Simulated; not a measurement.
**CH2NO (SMILES C=N[O]): levels of theory compared**

Aim: a comparison of 6 runs (UHF/STO-3G, UBLYP/STO-3G, UCCSDTQ/STO-3G, UCCSD/STO-3G, UCCSD(T)/STO-3G, FCI/STO-3G) of CH2NO. 

The results are computed with an electronic-structure code.

58 further runs of the same task are left out: 58 set aside as unsound or not needed.

**1. The molecule**

The species is CH2NO (5 atoms), meant as a doublet with charge 0. As SMILES, `C=N[O]`. The H5–C1 distance was set to 1.614 Å, away from the relaxed value. At this shape a bond of the SMILES string is far longer than usual.

Bond lengths: C1–N2 1.249 Å, N2–O3 1.213 Å, C1–H4 1.088 Å. Angles: C1–N2–O3 141.9°, N2–C1–H4 123.2°. A long bond or contact: C1–H5 1.614 Å.

**2. A single-point energy at UHF/STO-3G (run 1)**

The input, input.yaml:

```yaml
crystal:
  periodic: [false, false, false]
  atoms:
    - symbol: C
      position_ang: [-0.221442, -0.220019, -0.240719]
    - symbol: "N"
      position_ang: [0.790878, -0.662849, 0.341941]
    - symbol: O
      position_ang: [1.458748, -1.667739, 0.465051]
    - symbol: H
      position_ang: [-0.834382, -0.820729, -0.909549]
    - symbol: H
      position_ang: [-0.638170, 1.319140, 0.009570]
basis:
  gaussian:
    orbitals: STO-3G
accuracy: high
magnetization:
  spin_polarized: true
  initial_magnetization: 1
hamiltonian:
  xc: hf
```

The run is started by

```bash
$ dft run input.yaml --threads 1 --pin off --max-ram 2610MiB --events-out events.jsonl --progress --plain --runs-dir runs
```

What it wrote:

```text
Warning: RAYON_NUM_THREADS=1 ignored (pool sized by the plan → 1); use --threads N
Functional definition: HF
  name "HF"
  exchange = exact_x
  correlation = 0
295 factors; integrals over basis functions are off by at most 4.7e-9 eV
mean field evaluation 1: about -4512.0264 eV, gradient 1.7e1 eV
mean field evaluation 2: about -4512.1290 eV, gradient 1.7e1 eV
mean field evaluation 4: about -4514.4662 eV, gradient 2.8e0 eV
mean field evaluation 8: about -4514.8396 eV, gradient 7.4e-1 eV
mean field evaluation 16: about -4515.0919 eV, gradient 7.2e-2 eV
mean field evaluation 32: about -4514.7060 eV, gradient 1.4e-1 eV
mean field -4515.09214433 eV, -165.9265758648 hartree, gradient 3.3e-8 eV, S^2 1.323762; 1 other end points of the search recorded, 0 dependent functions left out
reference -4515.09214433 eV, -165.9265758648 hartree; 12, 11 occupied and 5, 6 virtual orbitals, 295 factors
Total energy: -4515.09214433 eV, -165.9265758648 hartree
```

Run time: 0.12 s. Hardware: 1 thread of Arm Neoverse V2, shared host.

**3. The energy at UBLYP/STO-3G (run 2)**

The input, molecule.yaml:

```yaml
crystal:
  periodic: [false, false, false]
  atoms:
    - {symbol: C, position_ang: [-0.221442, -0.220019, -0.240719]}
    - {symbol: "N", position_ang: [0.790878, -0.662849, 0.341941]}
    - {symbol: O, position_ang: [1.458748, -1.667739, 0.465051]}
    - {symbol: H, position_ang: [-0.834382, -0.820729, -0.909549]}
    - {symbol: H, position_ang: [-0.638170, 1.319140, 0.009570]}
basis:
  gaussian:
    orbitals: STO-3G
magnetization:
  spin_polarized: true
  initial_magnetization: 1
hamiltonian:
  xc: {name: BLYP}
accuracy: high
```

The run is started by

```bash
$ dft run molecule.yaml --threads 1 --pin off --max-ram 2610MiB --events-out events.jsonl --progress --plain --runs-dir runs
```

What it wrote:

```text
Warning: RAYON_NUM_THREADS=1 ignored (pool sized by the plan → 1); use --threads N
Functional definition: BLYP
  name "BLYP"
  parameter beta = 0.0042
  parameter a = 0.04918
  parameter b = 0.132
  parameter c = 0.2533
  parameter d = 0.349
  exchange = b88_x(beta = beta)
  correlation = lyp_c(a = a, b = b, c = c, d = d)
295 factors; integrals over basis functions are off by at most 4.7e-9 eV
mean field evaluation 1: about -4537.8921 eV, gradient 8.2e0 eV
mean field evaluation 2: about -4537.1620 eV, gradient 1.4e1 eV
mean field evaluation 4: about -4538.2913 eV, gradient 1.9e0 eV
mean field evaluation 8: about -4538.2205 eV, gradient 5.0e-2 eV
mean field evaluation 16: about -4538.2207 eV, gradient 4.0e-6 eV
mean field -4538.22065267 eV, -166.7765328692 hartree, gradient 2.5e-8 eV, S^2 0.755221; 0 other end points of the search recorded, 0 dependent functions left out
reference -4538.22068473 eV, -166.7765340473 hartree; 12, 11 occupied and 5, 6 virtual orbitals, 295 factors
Total energy: -4538.22068473 eV, -166.7765340473 hartree
```

Run time: 1.3 s. Hardware: 1 thread of Arm Neoverse V2, shared host; peak memory 0.12 GiB.

**4. The energy at UCCSDTQ/STO-3G (run 3)**

molecule.yaml: that of step 3 with these lines changed.

```diff
@@ -14,4 +14,7 @@
   initial_magnetization: 1
-hamiltonian:
-  xc: {name: BLYP}
+correlation:
+  method: ccsdtq
+  frozen_orbitals: {C: 1, H: 0, "N": 1, O: 1}
 accuracy: high
+scf:
+  omitted_lower_state_checks: [cluster_reference, increment]
```

The run is started by

```bash
$ dft run molecule.yaml --threads 1 --pin off --max-ram 2610MiB --events-out events.jsonl --progress --plain --runs-dir runs
```

What it wrote:

```text
Warning: RAYON_NUM_THREADS=1 ignored (pool sized by the plan → 1); use --threads N
[... 13 lines left out ...]
3 core orbitals not correlated: weight in the atoms' cores, before any rotation towards them, 1.000 or more for the frozen orbitals, at most 0.000 for the correlated occupied ones
[... 49 lines left out ...]
Total energy: -4520.95313787 eV, -166.1419634046 hartree
Checks for a lower state left out: cluster_reference, increment
```

It took 83 s on 1 thread of Arm Neoverse V2, shared host; peak memory 0.55 GiB.

Runs 4 to 5 aren't shown in full; the table further down has their settings and results.

**5. The energy at FCI/STO-3G (run 6)**

The input, in.yaml:

```yaml
crystal:
  periodic: [false, false, false]
  atoms:
    - {symbol: C, position_ang: [-0.221442, -0.220019, -0.240719]}
    - {symbol: N, position_ang: [0.790878, -0.662849, 0.341941]}
    - {symbol: O, position_ang: [1.458748, -1.667739, 0.465051]}
    - {symbol: H, position_ang: [-0.834382, -0.820729, -0.909549]}
    - {symbol: H, position_ang: [-0.638170, 1.319140, 0.009570]}
basis:
  gaussian:
    orbitals: STO-3G
magnetization:
  spin_polarized: true
  initial_magnetization: 1
correlation:
  method: fci
  frozen_orbitals: {C: 1, H: 0, "N": 1, O: 1}
accuracy: high
```

The run is started by

```bash
$ dft run in.yaml --threads 1 --pin off --max-ram 2610MiB --events-out events.jsonl --progress --plain --runs-dir runs
```

What it wrote:

```text
Warning: RAYON_NUM_THREADS=1 ignored (pool sized by the plan → 1); use --threads N
Functional definition: HF
  name "HF"
  exchange = exact_x
  correlation = 0
295 factors; integrals over basis functions are off by at most 4.7e-9 eV
mean field evaluation 1: about -4512.0264 eV, gradient 1.7e1 eV
mean field evaluation 2: about -4512.1290 eV, gradient 1.7e1 eV
mean field evaluation 4: about -4514.4662 eV, gradient 2.8e0 eV
mean field evaluation 8: about -4514.8396 eV, gradient 7.4e-1 eV
mean field evaluation 16: about -4515.0919 eV, gradient 7.2e-2 eV
mean field evaluation 32: about -4514.7060 eV, gradient 1.4e-1 eV
mean field -4515.09214433 eV, -165.9265758648 hartree, gradient 3.3e-8 eV, S^2 1.323762; 2 other end points of the search recorded, 0 dependent functions left out
3 core orbitals not correlated: weight in the atoms' cores, before any rotation towards them, 1.000 or more for the frozen orbitals, at most 0.000 for the correlated occupied ones
reference -4514.62677376 eV, -165.9094738117 hartree; 9, 8 occupied and 5, 6 virtual orbitals, 295 factors
state -4520.95555592 eV, -166.1420522664 hartree
Total energy: -4520.95555592 eV, -166.1420522664 hartree
```

Run time: 69 s. Hardware: 1 thread of Arm Neoverse V2, shared host; peak memory 0.72 GiB.

**6. All runs side by side**

```csv
run,level,frozen core orbitals,energy (Eh),⟨S²⟩,wall time
1,UHF/STO-3G,–,-165.926576,1.324,0.12 s
2,UBLYP/STO-3G,–,-166.776534,0.755,1.3 s
3,UCCSDTQ/STO-3G,3,-166.141963,1.324,83 s
4,UCCSD/STO-3G,3,-166.131196,1.324,0.26 s
5,UCCSD(T)/STO-3G,3,-166.137304,1.324,0.28 s
6,FCI/STO-3G,3,-166.142052,–,69 s
```

**7. Results**

| quantity | value |
| --- | --- |
| run 6: total energy | -166.14205 Eh |
| run 6: correlation energy (3 core orbitals frozen) | -232.6 mEh |

**Reading.** Against full CI in this basis: UHF +215.5 mEh; UCCSDTQ +0.1 mEh; UCCSD +10.9 mEh; UCCSD(T) +4.7 mEh. In runs 1, 2, 3, 4, 5, 6 the basis is minimal, so the values are rough. Spin contamination of the reference: run 1 ⟨S²⟩ = 1.32, run 3 ⟨S²⟩ = 1.32, run 4 ⟨S²⟩ = 1.32, run 5 ⟨S²⟩ = 1.32, run 6 ⟨S²⟩ = 1.32. All runs together took 2.6 min, the longest 83 s.
